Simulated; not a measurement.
A nudged elastic band was laid between two geometries of BFH2 + H3P (8 atoms, charge 0, multiplicity 1).

Theory: RKS PBE-D4/def2-SVP.

```
movable images  : 5
climbing image  : yes
spring          : 5.0 eV/Å²
optimiser       : quadratic models (default)
start path      : through a guess of the saddle point
force threshold : 0.05 eV/Å
iteration limit : 60
end points      : relaxed
```

Image 0:

```xyz
8
Properties=species:S:1:pos:R:3
B -0.001 0.315 0.022
H -0.229 0.767 1.131
H 1.113 0.143 -0.438
F -1.043 0.065 -0.767
P 0.229 -2.908 1.157
H -0.700 -2.701 0.076
H 1.359 -2.540 0.343
H 0.055 -1.563 1.653
```

Image 6:

```xyz
8
Properties=species:S:1:pos:R:3
B 0.160 -0.758 -0.357
H -0.329 0.963 2.274
H 1.147 -0.040 -0.395
F -0.989 -0.260 -0.816
P 0.211 -2.483 0.485
H -0.672 -3.181 -0.405
H 1.443 -2.908 -0.115
H -0.186 0.244 2.507
```

**Question.** Which bonds break or form, and what moves?

**Answer.** Bonds broken: B1–H2, P5–H8. Bonds formed: B1–P5, H2–H8. BFH2 + H3P becomes BFH3P + H2.

**Question.** Give the energies along the band, and the barrier.

**Answer.** The forces met the threshold. The highest image is number 3 of 0 to 6, 68.7 kJ/mol above the first end and 69.0 kJ/mol above the last; the last end lies 0.3 kJ/mol below the first. A vibrational analysis at the climbing image gives one clearly imaginary mode, 780i cm⁻¹: a first-order saddle point. The orbitals stay closed-shell, which can raise the energy where a bond breaks towards radicals; this wasn't checked here.

```csv
image,path coordinate (Å),energy (kJ/mol),B1–H2 (Å),P5–H8 (Å),B1–P5 (Å)
0,0.00,0.0,1.22,1.44,3.42
1,0.93,0.4,1.22,1.45,3.37
2,1.86,8.3,1.22,1.47,2.91
3,2.79,68.7,1.31,1.86,2.16
4,3.82,26.1,2.04,2.57,1.96
5,4.85,5.0,2.67,2.98,1.93
6,5.89,-0.3,3.18,3.42,1.92
```

**Question.** What is the geometry of the highest image?

**Answer.** 
```xyz
8
Properties=species:S:1:pos:R:3
B 0.173 -0.287 0.217
H -0.388 0.361 1.210
H 1.320 0.110 0.299
F -0.558 -0.207 -0.933
P 0.569 -2.302 0.881
H -0.760 -2.854 0.748
H 0.825 -2.477 -0.523
H -0.398 -0.766 1.278
```

**Question.** What are the harmonic wavenumbers there?

**Answer.** 780i, 149, 244, 408, 653, 694, 758, 864, 987, 1033, 1080, 1175, 1185, 2104, 2215, 2297, 2339, 2559 cm⁻¹.

The band took 41 iterations and of the order of 2.7 core-minutes.

The run took 2.6 min on 1 thread of Intel(R) Xeon(R) 6975P-C (Granite Rapids), on a shared host, peak memory 0.14 GiB.
